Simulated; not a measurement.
Input file for the program: U-wB97X-V/cc-pVTZ on BeH, 2S+1 = 2, a point of a bond scan (R = 1.819 Å).

Input:
```yaml
crystal:
  periodic: [false, false, false]
  atoms:
    - {symbol: Be, position_ang: [-0.00000000, -0.00000000, -0.26948438]}
    - {symbol: H, position_ang: [0.00000000, 0.00000000, 1.54953519]}
basis:
  gaussian:
    orbitals: cc-pVTZ
hamiltonian:
  xc: {name: wB97X-V}
magnetization: {spin_polarized: true, initial_magnetization: 1}
```

The head of its log:

```
WARN dft: RAYON_NUM_THREADS=1 ignored (pool sized by the plan → 1); use --threads N
Functional definition: wB97X-V
integrals: 0.01 GiB planned
222 factors; their error is unknown
integrals: 0.04 GiB planned
72 factors; integrals over basis functions are off by at most 1.2e-4 eV
mean field: 0.11 GiB planned
mean field evaluation 1: about -413.5703 eV, gradient 4.6e0 eV
mean field evaluation 2: about -413.9806 eV, gradient 1.8e0 eV
```

What total energy does the run end on?

-15.2187 hartree.
